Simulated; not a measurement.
# C3H6O: relaxing the atoms and phonons

The task, for C3H6O: 2 runs in a chain (relaxing the atoms and phonons).

Method: DFT cam_b3lyp, Gaussian basis def2-TZVP.

### 1 The system as given

Bond lengths: C1–C2 1.516 Å, C2–C3 1.509 Å, C3–O4 1.226 Å, C1–H5 1.095 Å, C1–H6 1.094 Å, C1–H7 1.095 Å, C2–H8 1.095 Å, C2–H9 1.095 Å, C3–H10 1.104 Å. Angles (14 of 15 angles, heavy atoms first): C1–C2–C3 112.7°, C2–C3–O4 124.7°, C1–C2–H8 110.1°, C1–C2–H9 110.1°, C3–C2–H8 107.8°, C3–C2–H9 107.8°, C2–C1–H5 111.0°, C2–C1–H6 110.4°, C2–C1–H7 111.0°, C2–C3–H10 114.9°, O4–C3–H10 120.4°, H8–C2–H9 108.3°, H5–C1–H6 108.2°, H5–C1–H7 107.8°.

Structure file:

```xyz
10

C    -1.1601   -0.1964    0.1132
C     0.1444    0.5604   -0.0441
C     1.3455   -0.3517   -0.0916
O     1.2976   -1.5746   -0.0135
H    -1.1660   -0.7819    1.0386
H    -2.0040    0.4996    0.1432
H    -1.3164   -0.8883   -0.7211
H     0.1311    1.1438   -0.9703
H     0.2819    1.2506    0.7944
H     2.3154    0.1626   -0.2056
```

### 2 Relaxing the atoms: C3H6O

input.yaml reads:

```yaml
crystal:
  periodic: [false, false, false]
  atoms:
    - { symbol: C, position_ang: [-1.160143, -0.19642, 0.113166] }
    - { symbol: C, position_ang: [0.144405, 0.560383, -0.04412] }
    - { symbol: C, position_ang: [1.345486, -0.351723, -0.091566] }
    - { symbol: O, position_ang: [1.297608, -1.574641, -0.013467] }
    - { symbol: H, position_ang: [-1.166042, -0.781851, 1.038575] }
    - { symbol: H, position_ang: [-2.003977, 0.499645, 0.143156] }
    - { symbol: H, position_ang: [-1.316421, -0.888343, -0.72108] }
    - { symbol: H, position_ang: [0.131126, 1.14376, -0.970295] }
    - { symbol: H, position_ang: [0.281934, 1.250553, 0.794364] }
    - { symbol: H, position_ang: [2.315369, 0.162594, -0.205578] }
basis:
  gaussian: { orbitals: def2-TZVP }
hamiltonian:
  xc: cam_b3lyp
relax:
  f_tol: 0.003
output:
  orbitals: {}
```

Launch:

```
$ dft run input.yaml --threads 4 --pin off --max-ram 8192MiB --backend cpu --events-out ev --progress --plain --runs-dir out
```

Standard output, shortened:

```text
Warning: RAYON_NUM_THREADS=4 ignored (pool sized by the plan → 4); use --threads N
[...]
Functional definition: CAM-B3LYP
[...]
955 factors; their error is unknown
321 factors; integrals over basis functions are off by at most 6.1e-7 eV
[...]
mean field -5255.20745504 eV, -193.1253118652 hartree, gradient 1.0e-5 eV, S^2 0.000000; 0 other end points of the search recorded, 0 dependent functions left out
[...]
reference -5255.20757583 eV, -193.1253163040 hartree; 16, 16 occupied and 144, 144 virtual orbitals, 955 factors
relax step   1: F+E_penalty+E_count = -5255.20745504 eV  Δ(F+E_penalty+E_count) = +0.000e0 eV  max|allowed force component| = 2.192e0 eV/Å  Δτ_max = 0.0000 Å  (32 SCF iters, accepted)
[...]
relax step   5: F+E_penalty+E_count = -5255.25453761 eV  Δ(F+E_penalty+E_count) = -1.468e-5 eV  max|allowed force component| = 4.232e-3 eV/Å  Δτ_max = 0.0017 Å  (34 SCF iters, accepted)
[...]
relax step   6: F+E_penalty+E_count = -5255.25453805 eV  Δ(F+E_penalty+E_count) = -4.352e-7 eV  max|allowed force component| = 1.027e-3 eV/Å  Δτ_max = 0.0003 Å  (35 SCF iters, accepted)
955 factors; their error is unknown
321 factors; integrals over basis functions are off by at most 6.1e-7 eV
[...]
mean field -5255.25453805 eV, -193.1270421337 hartree, gradient 2.0e-5 eV, S^2 0.000000; 1 other end points of the search recorded, 0 dependent functions left out
[...]
reference -5255.25465917 eV, -193.1270465850 hartree; 16, 16 occupied and 144, 144 virtual orbitals, 955 factors
Total energy: -5255.25465917 eV, -193.1270465850 hartree
Atom 0 at    -1.175523    -0.200265     0.114713 Å, force     0.000138    -0.000255     0.000004 eV/Å
Atom 1 at     0.139335     0.537191    -0.042283 Å, force    -0.000424     0.000973    -0.000023 eV/Å
Atom 2 at     1.344456    -0.353909    -0.091345 Å, force     0.000384    -0.001027     0.000029 eV/Å
Atom 3 at     1.313821    -1.550414    -0.016320 Å, force    -0.000009     0.000456    -0.000027 eV/Å
Atom 4 at    -1.185902    -0.786190     1.032703 Å, force    -0.000107     0.000025     0.000000 eV/Å
Atom 5 at    -2.009571     0.499990     0.143613 Å, force     0.000021    -0.000011    -0.000001 eV/Å
Atom 6 at    -1.334957    -0.891745    -0.711457 Å, force    -0.000106     0.000026     0.000015 eV/Å
Atom 7 at     0.158192     1.145507    -0.953594 Å, force     0.000037    -0.000175    -0.000001 eV/Å
Atom 8 at     0.305767     1.250011     0.773240 Å, force     0.000038    -0.000174     0.000016 eV/Å
Atom 9 at     2.313727     0.173782    -0.206115 Å, force     0.000029     0.000163    -0.000012 eV/Å
Dipole moment:    -0.109375     0.566081    -0.024911 e Å
```

Wall time 9.9 s (4 threads of Arm Neoverse V2, shared host); peak memory 0.36 GiB.

The steps of the relaxation:

| step | energy from step 1 (eV) | largest force component (eV/Å) |
| --- | --- | --- |
| 1 | 0.0000 | 2.1920 |
| 2 | -0.0442 | 0.4614 |
| 3 | -0.0469 | 0.0590 |
| 4 | -0.0471 | 0.0160 |
| 5 | -0.0471 | 0.0042 |
| 6 | -0.0471 | 0.0010 |

Step 1 is the start.

Before: Bond lengths: C1–C2 1.516 Å, C2–C3 1.509 Å, C3–O4 1.226 Å, C1–H5 1.095 Å, C1–H6 1.094 Å, C1–H7 1.095 Å, C2–H8 1.095 Å, C2–H9 1.095 Å, C3–H10 1.104 Å. Angles (14 of 15 angles, heavy atoms first): C1–C2–C3 112.7°, C2–C3–O4 124.7°, C1–C2–H8 110.1°, C1–C2–H9 110.1°, C3–C2–H8 107.8°, C3–C2–H9 107.8°, C2–C1–H5 111.0°, C2–C1–H6 110.4°, C2–C1–H7 111.0°, C2–C3–H10 114.9°, O4–C3–H10 120.4°, H8–C2–H9 108.3°, H5–C1–H6 108.2°, H5–C1–H7 107.8°.

After: Bond lengths: C1–C2 1.516 Å, C2–C3 1.500 Å, C3–O4 1.199 Å, C1–H5 1.089 Å, C1–H6 1.089 Å, C1–H7 1.089 Å, C2–H8 1.096 Å, C2–H9 1.096 Å, C3–H10 1.110 Å. Angles (14 of 15 angles, heavy atoms first): C1–C2–C3 114.3°, C2–C3–O4 124.8°, C1–C2–H8 111.8°, C1–C2–H9 111.8°, C3–C2–H8 106.8°, C3–C2–H9 106.8°, C2–C1–H5 110.9°, C2–C1–H6 110.7°, C2–C1–H7 110.9°, C2–C3–H10 115.0°, O4–C3–H10 120.2°, H8–C2–H9 104.8°, H5–C1–H6 108.4°, H5–C1–H7 107.2°.

### 3 Phonons

It takes the final geometry of step 2.

input.yaml reads:

```yaml
crystal:
  periodic: [false, false, false]
  atoms:
    - { symbol: C, position_ang: [-1.17552276, -0.2002651, 0.11471311] }
    - { symbol: C, position_ang: [0.13933481, 0.53719103, -0.04228307] }
    - { symbol: C, position_ang: [1.34445631, -0.35390908, -0.09134547] }
    - { symbol: O, position_ang: [1.31382057, -1.55041416, -0.01631967] }
    - { symbol: H, position_ang: [-1.18590249, -0.78619014, 1.03270287] }
    - { symbol: H, position_ang: [-2.00957066, 0.49999014, 0.14361267] }
    - { symbol: H, position_ang: [-1.33495683, -0.89174534, -0.71145727] }
    - { symbol: H, position_ang: [0.15819201, 1.1455068, -0.95359373] }
    - { symbol: H, position_ang: [0.30576723, 1.25001077, 0.77324015] }
    - { symbol: H, position_ang: [2.31372682, 0.17378208, -0.20611459] }
basis:
  gaussian: { orbitals: def2-TZVP }
hamiltonian:
  xc: cam_b3lyp
phonons: {}
```

Launch:

```
$ dft run input.yaml --threads 4 --pin off --max-ram 8192MiB --backend cpu --events-out ev --progress --plain --runs-dir out
```

Standard output, shortened:

```text
Warning: RAYON_NUM_THREADS=4 ignored (pool sized by the plan → 4); use --threads N
[...]
[... 1 set-up line as earlier in the session ...]
[...]
955 factors; their error is unknown
321 factors; integrals over basis functions are off by at most 6.1e-7 eV
[...]
mean field -5255.25453185 eV, -193.1270419059 hartree, gradient 1.6e-5 eV, S^2 0.000000; 0 other end points of the search recorded, 0 dependent functions left out
[...]
reference -5255.25465323 eV, -193.1270463668 hartree; 16, 16 occupied and 144, 144 virtual orbitals, 955 factors
[...]
955 factors; their error is unknown
321 factors; integrals over basis functions are off by at most 6.1e-7 eV
mean field -5255.25437539 eV, -193.1270361564 hartree, gradient 1.9e-6 eV, S^2 0.000000; 0 other end points of the search recorded, 0 dependent functions left out
[...]
reference -5255.25449680 eV, -193.1270406178 hartree; 16, 16 occupied and 144, 144 virtual orbitals, 955 factors
[...]
955 factors; their error is unknown
321 factors; integrals over basis functions are off by at most 6.1e-7 eV
mean field -5255.25439367 eV, -193.1270368280 hartree, gradient 1.9e-6 eV, S^2 0.000000; 0 other end points of the search recorded, 0 dependent functions left out
[...]
reference -5255.25451507 eV, -193.1270412894 hartree; 16, 16 occupied and 144, 144 virtual orbitals, 955 factors
[...]
955 factors; their error is unknown
321 factors; integrals over basis functions are off by at most 6.1e-7 eV
mean field -5255.25451593 eV, -193.1270413211 hartree, gradient 1.9e-6 eV, S^2 0.000000; 0 other end points of the search recorded, 0 dependent functions left out
[...]
reference -5255.25463732 eV, -193.1270457820 hartree; 16, 16 occupied and 144, 144 virtual orbitals, 955 factors
[...]
955 factors; their error is unknown
321 factors; integrals over basis functions are off by at most 6.1e-7 eV
mean field -5255.25451645 eV, -193.1270413402 hartree, gradient 1.9e-6 eV, S^2 0.000000; 0 other end points of the search recorded, 0 dependent functions left out
[...]
```

### 4 The output, continued

The log, continued, shortened:

```text
reference -5255.25463784 eV, -193.1270458011 hartree; 16, 16 occupied and 144, 144 virtual orbitals, 955 factors
[...]
955 factors; their error is unknown
321 factors; integrals over basis functions are off by at most 6.1e-7 eV
[...]
mean field -5255.25449162 eV, -193.1270404276 hartree, gradient 1.9e-6 eV, S^2 0.000000; 0 other end points of the search recorded, 0 dependent functions left out
[...]
reference -5255.25461300 eV, -193.1270448882 hartree; 16, 16 occupied and 144, 144 virtual orbitals, 955 factors
[...]
955 factors; their error is unknown
321 factors; integrals over basis functions are off by at most 6.1e-7 eV
mean field -5255.25449155 eV, -193.1270404251 hartree, gradient 1.9e-6 eV, S^2 0.000000; 0 other end points of the search recorded, 0 dependent functions left out
[...]
Atom 3 at     1.313821    -1.550414    -0.016320 Å, force    -0.000019     0.000443    -0.000025 eV/Å
Atom 4 at    -1.185902    -0.786190     1.032703 Å, force    -0.000104     0.000025    -0.000008 eV/Å
Atom 5 at    -2.009571     0.499990     0.143613 Å, force     0.000025    -0.000006    -0.000002 eV/Å
Atom 6 at    -1.334957    -0.891745    -0.711457 Å, force    -0.000102     0.000027     0.000023 eV/Å
Atom 7 at     0.158192     1.145507    -0.953594 Å, force     0.000028    -0.000175    -0.000001 eV/Å
Atom 8 at     0.305767     1.250011     0.773240 Å, force     0.000030    -0.000174     0.000017 eV/Å
Atom 9 at     2.313727     0.173782    -0.206115 Å, force     0.000031     0.000161    -0.000012 eV/Å
Dipole moment:    -0.109376     0.566081    -0.024911 e Å
Vibrations: 141.64 231.66 259.01 677.22 680.64 870.00 914.02 1015.84 1126.90 1161.01 1291.94 1386.59 1420.24 1434.87 1460.69 1499.38 1506.16 1845.40 2907.92 3036.38 3059.70 3072.15 3139.74 3142.07 cm⁻¹, zero-point energy 2.311139 eV
```

It took 37 s on 4 threads of Arm Neoverse V2, shared host; peak memory 0.35 GiB.

### 5 Summary of results

| step | energy above the lowest (eV) | charge | 2S+1 typed | ⟨S²⟩ | dipole (D) | time |
| --- | --- | --- | --- | --- | --- | --- |
| 2 | 0.000 | 0 | 1 | 0.00 | 2.77 | 9.9 s |
| 3 | 0.000 | 0 | 1 | 0.00 | 2.77 | 37 s |

In words: The values hold for the settings typed; their convergence was not tested in this session.
